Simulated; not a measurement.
C$_{2}$H$_{2}$ClNS (`N=C(Cl)C=S`). Charge 0, multiplicity 1. Geometry: relaxed with PBE0-D4/def2-TZVP. It is one conformer, not always the lowest.

```xyz
7

N     0.890   -0.954    0.857
C     0.106   -0.004    0.631
Cl   -0.457    0.983    1.945
C    -0.443    0.422   -0.685
S    -0.095   -0.312   -2.068
H     1.109   -1.416   -0.032
H    -1.111    1.281   -0.648
```

**Question.** What is the dipole moment at B3LYP/def2-TZVPP? (Best estimate.)

**Answer.** Computed: 1.66 D, with components (-0.74, 0.67, -1.33) D in this frame, pointing from negative to positive charge.

**Question.** And with PBE, r2SCAN, ωB97M-V? (Best estimate.)

**Answer.** The calculation gave: PBE 1.56 D, r2SCAN 1.58 D, ωB97M-V 1.71 D.

**Question.** Give the Mulliken charges with B3LYP, PBE, ωB97M-V in def2-TZVPP. (An estimate is asked.)

**Answer.** The calculation gave: 
```
atom  B3LYP    PBE  ωB97M-V
  N1  -0.14  -0.11    -0.14
  C2   0.07   0.04     0.06
 Cl3  -0.07  -0.06    -0.04
  C4  -0.04  -0.02    -0.07
  S5  -0.12  -0.12    -0.08
  H6   0.16   0.16     0.14
  H7   0.14   0.12     0.13
```

B3LYP here is the variant with VWN-RPA as its local correlation; programs differ in this.

Wall-clock times of runs on this molecule (7 atoms): PBE0-D4/def2-TZVPP single point, 3.9 s; B97M-V/def2-TZVPP single point, 11 s; wB97M-V/def2-TZVPP single point, 14 s; PBE0-D4/def2-TZVP relaxation, 37 s; PBE0-D4/def2-TZVP vibrational analysis, 2.5 min. They ran on 2 threads of Arm Neoverse V1. The hosts were shared with other jobs. The program was a development build.
